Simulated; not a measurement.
in.yaml

```yaml
crystal:
  periodic: [false, false, false]
  atoms:
    - {symbol: B, position_ang: [0.000000, -0.091127, 0.000000]}
    - {symbol: H, position_ang: [0.000000, 0.488707, -1.226712]}
    - {symbol: H, position_ang: [0.000000, 0.488707, 1.226712]}
basis:
  gaussian: {orbitals: 6-31G}
magnetization: {spin_polarized: false, initial_magnetization: 1}
correlation: {method: fic_mrcisd_q, electrons: outside_noble_gas, active_space: {window: {electrons: 3, orbitals: 3}, places: [1, 2]}}
scf: {lower_state_search: off}
```

```sh
$ dft run in.yaml --threads 1 --pin off --events-out ev --progress --plain --max-ram 2393MiB
```

Q: What does the program do with this input?

A: Refused. The input was made wrong on purpose (two definitions of the active space), so the run isn't a sound calculation of what was asked.
```
Error: invalid value for `correlation.active_space`: name one of window, places and ras
```

The calculation behind this (3 atoms in its input) lasted 0.03 s of wall time on one thread of Intel Xeon Platinum 8375C. The host was shared, and the program was a development build.
